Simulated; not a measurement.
Zinc-blende MgS (metastable phase), treated with PBE (plane waves, PAW).

Settings: plane-wave cutoff 500 eV, scalar-relativistic PAW data made under PBE.

Computed at the level's own relaxed cell.

What does this level give for the equilibrium volume per atom and lattice constant a?


- equilibrium volume per atom = 23.10 Å³/atom
- lattice constant a = 5.696 Å

Computed values are for the static lattice.
